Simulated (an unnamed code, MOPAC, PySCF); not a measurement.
Complex: HF (SMILES F) (first 2 atoms) with CH4 (SMILES C); geometry from B3LYP-D3(BJ)/def2-TZVP.
(charge 0, multiplicity 1):
```xyz
7

F     -0.309    -0.024    -0.317
H     -0.249    -0.011     0.608
C     -0.041    -0.032     2.891
H     -0.245     0.984     2.551
H      0.036    -0.026     3.977
H     -0.856    -0.698     2.604
H      0.902    -0.388     2.475
```

```
level                                                     interaction energy (meV)  minus MP2/CBS(aug-cc-pVTZ, aug-cc-pVQZ) + ΔCCSD(T)/aug-cc-pVTZ  cost
--------------------------------------------------------  ------------------------  --------------------------------------------------------------  ----
PM3                                                                          -43.2                                                            31.0     -
HF/6-31G*                                                                      7.7                                                            81.8     -
HF/aug-cc-pVDZ                                                                -3.0                                                            71.1     -
HF/aug-cc-pVTZ                                                                -9.9                                                            64.3     -
PBE-D3(BJ)/def2-TZVPPD                                                       -94.4                                                           -20.2    ×1
BLYP-D3(BJ)/def2-TZVPPD                                                      -68.2                                                             6.0    ×1
revPBE-D4/def2-TZVPPD                                                        -60.2                                                            14.0    ×1
B3LYP/6-31G*                                                                 -34.4                                                            39.8     -
PBE0/def2-TZVPPD                                                             -68.6                                                             5.5    ×1
PBE0-D4/def2-TZVPPD                                                          -82.0                                                            -7.8    ×1
CAM-B3LYP-D4/def2-TZVPPD                                                     -80.4                                                            -6.2    ×1
B2PLYP/def2-TZVPPD                                                           -53.7                                                            20.4    ×2
MP2/aug-cc-pVQZ                                                              -69.3                                                             4.9    ×3
MP2/CBS(aug-cc-pVTZ, aug-cc-pVQZ) + ΔCCSD(T)/aug-cc-pVTZ                     -74.2                                                             0.0  ×40*
```

 The comparison column counts from a level with limits of its own.

The rows run from -94.4 (PBE-D3(BJ)/def2-TZVPPD) to 7.7 meV (HF/6-31G*). The dispersion term adds -13.4 in PBE0-D4.

Interaction energies are E(AB) − E(A) − E(B) at the monomers' geometry in the complex; basis-set methods are counterpoise corrected.

Frozen-core correlation. CBS: X⁻³ extrapolation of the correlation energy, Hartree–Fock from the larger set. Rows in 6-31G* carry no dispersion term and start afresh at each structure (6-31G* with six Cartesian d functions). The state that PM3 reach isn't checked.

The values were computed with the unnamed code (Gaussian basis) for Hartree–Fock, density functionals and correlated methods; MOPAC for PM3 (differences of heats of formation); PySCF for 6-31G* rows, the dispersion terms. Each number belongs to the level named beside it.

Costs are rough ratios of core time to PBE/def2-TZVPPD (about 3 s over the structures, on one shared machine); a dash marks a level with no comparable run of its own. A star marks coupled-cluster runs past 200 virtual orbitals, where the program's memory plan changes under this machine's limit, so their costs aren't comparable with smaller runs.

The unnamed code is a quantum-chemistry and plane-wave program.
